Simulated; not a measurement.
## Relaxing CsS₃

Theory: DFT PBE, scalar-relativistic, plane waves, PAW. Cutoff 420 eV, Γ-centred k mesh, Gaussian smearing, no spin polarisation in the final step.

CsS₃ was placed on the anti-Na3As structure type (P6_3/mmc, No. 194), with Cs in place of As, S in place of Na, at a guessed volume.

```
Cs S
1.0
     5.58780    0.00000    0.00000
    -2.79390    4.83918    0.00000
     0.00000    0.00000    9.76203
Cs S
2 6
Direct
  0.33333 0.66667 0.25000
  0.66667 0.33333 0.75000
  0.00000 0.00000 0.25000
  0.00000 0.00000 0.75000
  0.33333 0.66667 0.58330
  0.66667 0.33333 0.08330
  0.33333 0.66667 0.91670
  0.66667 0.33333 0.41670
```

Cell and atoms relax at zero pressure; the relaxation can't lower the symmetry of the start. After a coarse first stage the cell is made exact in the group found at 0.06 Å.

Energies over the elements count from the elements' standard structures at the same level, with no empirical corrections.

Q: Describe the relaxed structure.

A: It keeps P6_3/mmc (No. 194). Conventional cell: a = 6.001 Å, c = 9.489 Å. Cs has 11 S at 3.46–3.78 Å; S on Wyckoff site b (2 atoms of the primitive cell) is coordinated by 3 Cs at 3.46 Å and 6 S at 3.60 Å; S on Wyckoff site f (4 atoms of the primitive cell) is coordinated by 1 S at 1.94 Å.

```cif
data_structure
_symmetry_space_group_name_H-M 'P6_3/mmc'
_symmetry_Int_Tables_number 194
_cell_length_a 6.0013
_cell_length_b 6.0013
_cell_length_c 9.4891
_cell_angle_alpha 90.000
_cell_angle_beta 90.000
_cell_angle_gamma 120.000
_cell_volume 295.97
loop_
_atom_site_label
_atom_site_type_symbol
_atom_site_symmetry_multiplicity
_atom_site_Wyckoff_symbol
_atom_site_fract_x
_atom_site_fract_y
_atom_site_fract_z
_atom_site_occupancy
Cs1 Cs 2 c 0.33333 0.66667 0.25000 1
S1 S 2 b 0.00000 0.00000 0.25000 1
S2 S 4 f 0.33333 0.66667 0.64788 1
```

Q: What are its volume, energy, density and gap?

A: The volume per atom is 37.00 Å³ and the density is 2.57 g/cm³. The energy over the elements is 0.25 eV/atom and the gap on the 6×6×4 mesh is 0 eV (a metal).

The final run used a 6×6×4 mesh on its 8-atom cell and 0.10 eV smearing. The k mesh leaves about 4 meV/atom of noise in metals. A structure relaxed within its symmetry needn't be a true minimum.

Cost: 3 runs of about 3.7 core-minutes in all, on Arm Neoverse V1 (shared hosts).